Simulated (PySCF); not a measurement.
Input file for PySCF: R-HF/3-21G on C2H2 (SMILES C#C), a point of a bond scan (R = 1.594 Å).

```python
from pyscf import gto, scf, dft, mp
from pyscf.data.elements import chemcore

mol = gto.M(
    atom='''
    C    -0.00000000   -0.00000000   -0.59839536
    C     0.00000000    0.00000000    0.59839536
    H     0.00000000    0.00000000   -2.19239988
    H     0.00000000    0.00000000    1.66106504
    ''',
    basis='3-21g',
    charge=0, spin=0, verbose=3, max_memory=1800)
mf = scf.RHF(mol)
mf.conv_tol = 1e-8
mf.max_cycle = 100
mf.kernel()
if not mf.converged:
    mf = mf.newton().run(mf.mo_coeff, mf.mo_occ)
```

It printed:

```
converged SCF energy = -76.2953825930617
```

Self-consistency was reached.

Cost: roughly 0.10 core-seconds.
